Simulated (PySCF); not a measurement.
Gas-phase reaction: 2 vinylsilane + 2 HF = 2 SiH3F + C4H8 (1-butene)

Energies from PySCF (xtb for GFN2), thermal terms from the rigid-rotor harmonic-oscillator model, ideal gas at 1 bar. S°(298 K) at PBE0/def2-TZVP differs from the NASA 1993 table for C4H8 (1-butene) (-15 J/mol/K); whether the harmonic model or the table's entry is off was not settled. † marks an energy on the PBE0/def2-TZVP geometry and frequencies; other levels use their own. 6-31G* has spherical d functions here. All species are closed-shell singlets. The harmonic model lacks anharmonicity and excited electronic states, which grow with temperature; levels with a mode under 35 cm⁻¹ are left out. Internal rotation in vinylsilane, C4H8 (1-butene) is treated as a harmonic vibration of one conformer, which makes the entropy rough.

ΔH° and ΔS° at 298 K: GFN2-xTB -594 kJ, -155 J/K; HF/6-31G* -430 kJ, -148 J/K; HF/def2-TZVP† -386 kJ, -150 J/K.

### Question
With the heat capacities included, give log10 K (1 bar) at 600, 800, 1000, 1600, 2000 K from GFN2-xTB, HF/6-31G*, HF/def2-TZVP†.

### Answer
```csv
T (K),GFN2-xTB,HF/6-31G*,HF/def2-TZVP†
600,43.4,29.4,25.4
800,30.3,19.9,16.8
1000,22.4,14.1,11.7
1600,10.6,5.4,3.9
2000,6.6,2.6,1.4
```
